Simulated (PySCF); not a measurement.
Choosing a molecule for a target property.

All species are isolated and taken at one optimised geometry, non-relativistic unless stated; the electronic structure was computed with PySCF and density fitting.

The conformers computed, where there is a choice (atom-mapped SMILES and torsion angles):
- `[CH3:1][C:2]([CH3:3])([CH3:4])[P@H:5](=[O:6])[PH2:7]`: C1–C2–P5–O6 -53°, H–P7–P5–C2 94°, H–P7–P5–C2 -174°
- `[CH3:1][O:2][C@H:3]([CH3:4])[C:5](=[O:6])[OH:7]`: C1–O2–C3–C4 -171°, O2–C3–C5–O6 6°, H–O7–C5–C3 -179°
- `[CH3:1][CH2:2][Si@@H:3]([F:4])[S:5][CH3:6]`: C1–C2–Si3–F4 63°, C2–Si3–S5–C6 -166°
- `[NH2:1][SiH2:2][SiH2:3][CH2:4][SiH3:5]`: N1–Si2–Si3–C4 -168°, Si2–Si3–C4–Si5 -63°, H–N1–Si2–Si3 48°, H–N1–Si2–Si3 -173°
- `[F:1][CH2:2][S:3][CH2:4][CH2:5][SiH3:6]`: F1–C2–S3–C4 -79°, C2–S3–C4–C5 68°, S3–C4–C5–Si6 51°
- `[CH3:1][CH:2]([CH3:3])[Si@@H:4]([F:5])[SH:6]`: C1–C2–Si4–F5 -173°, H–S6–Si4–C2 -149°
- `[F:1][C@@H:2]1[C@H:3]([SH:4])[C@@H:5]1[CH:6]1[CH2:7][CH2:8]1`: C3–C5–C6–C7 166°, H–S4–C3–C2 -4°
- `[CH2:1]=[CH:2][PH+:3]([CH:4]=[CH2:5])[CH2:6][PH2:7]`: C1–C2–P3–C4 119°, C2–P3–C4–C5 -13°, C2–P3–C6–P7 -60°, H–P7–C6–P3 95°, H–P7–C6–P3 -172°

Question: Wanted: dipole moment below 3 D (wB97X-D/def2-SVPD) and smallest rotational constant below 1 GHz (GFN2-xTB), at GFN2-xTB geometries. Which candidate meets both?
A. `CC(C)(C)[P@H](=O)P`
B. `N[SiH2][SiH2]C[SiH3]`
C. `CO[C@H](C)C(=O)O`
D. `S=c1cc1`
E. `CC[Si@@H](F)SC`

Answer: B. Computed values:
```csv
species,dipole moment,smallest rotational constant
CC[Si@@H](F)SC,0.94 D,1.054 GHz
N[SiH2][SiH2]C[SiH3],1.36 D,0.890 GHz
CO[C@H](C)C(=O)O,2.21 D,1.628 GHz
CC(C)(C)[P@H](=O)P,3.31 D,1.129 GHz
S=c1cc1,4.75 D,3.643 GHz
```

Question: Wanted: static isotropic polarisability between 70 au and 90 au (wB97X-D/def2-SVPD) and HOMO–LUMO gap above 10.6 eV (wB97X-D/def2-SVPD), at GFN2-xTB geometries. Which candidate meets both?
A. `c1(=S)cc1`
B. `CC(C)(C)[P@H](=O)P`
C. `N[SiH2][SiH2]C[SiH3]`
D. `FCSCC[SiH3]`
E. `CO[C@H](C)C(=O)O`

Answer: D. Computed values:
```
             species  static isotropic polarisability  HOMO–LUMO gap
           c1(=S)cc1                          54.6 au        8.29 eV
    CO[C@H](C)C(=O)O                          61.1 au       11.26 eV
         FCSCC[SiH3]                          84.8 au       10.96 eV
  CC(C)(C)[P@H](=O)P                         100.7 au       10.71 eV
N[SiH2][SiH2]C[SiH3]                         103.3 au       10.46 eV
```

Question: Wanted: HOMO energy between -9.5 eV and -9 eV (wB97X-D/def2-SVPD) and electronic spatial extent ⟨r²⟩ about the centre of nuclear charge above 1200 bohr² (wB97X-D/def2-SVPD), at GFN2-xTB geometries. Which candidate meets both?
A. `c1cc1=S`
B. `C(=O)([C@H](OC)C)O`
C. `F[C@@H]1[C@H](S)[C@@H]1C1CC1`
D. `CC(C)[Si@@H](F)S`
E. `N[SiH2][SiH2]C[SiH3]`
F. `CS[Si@H](F)CC`
G. `CC(C)(C)[P@H](=O)P`

Answer: E. Computed values:
```csv
species,HOMO energy,electronic spatial extent ⟨r²⟩ about the centre of nuclear charge
C(=O)([C@H](OC)C)O,-9.54 eV,786 bohr²
CC(C)[Si@@H](F)S,-9.38 eV,1065 bohr²
N[SiH2][SiH2]C[SiH3],-9.21 eV,1345 bohr²
CC(C)(C)[P@H](=O)P,-9.07 eV,1193 bohr²
CS[Si@H](F)CC,-8.86 eV,1146 bohr²
F[C@@H]1[C@H](S)[C@@H]1C1CC1,-8.53 eV,1222 bohr²
c1cc1=S,-7.87 eV,336 bohr²
```

Question: Wanted: lowest singlet excitation above 6.2 eV (TDDFT wB97X-D/def2-SVPD) and lowest triplet excitation (Tamm–Dancoff) above 4 eV (TDA wB97X-D/def2-SVPD), at GFN2-xTB geometries. Which candidate meets both?
A. `CC(C)(C)[P@H](=O)P`
B. `c1cc1=S`
C. `C=C[PH+](C=C)CP`
D. `N[SiH2][SiH2]C[SiH3]`
E. `CO[C@H](C)C(=O)O`

Answer: A. Computed values:
```
             species  lowest singlet excitation  lowest triplet excitation (Tamm–Dancoff)
             c1cc1=S                    3.46 eV                                   3.17 eV
    CO[C@H](C)C(=O)O                    5.78 eV                                   5.30 eV
N[SiH2][SiH2]C[SiH3]                    5.91 eV                                   5.60 eV
     C=C[PH+](C=C)CP                    6.05 eV                                   4.39 eV
  CC(C)(C)[P@H](=O)P                    6.26 eV                                   5.43 eV
```

Timing: 9 timed runs behind this (TDDFT wB97X-D/def2-SVPD; inputs of 6 to 19 atoms) took 3.4 s to 2.1 min of wall time each (median 59 s), on one thread of various Arm Neoverse and Intel Xeon processors (where recorded). Some hosts were shared with other jobs, which can slow a run.
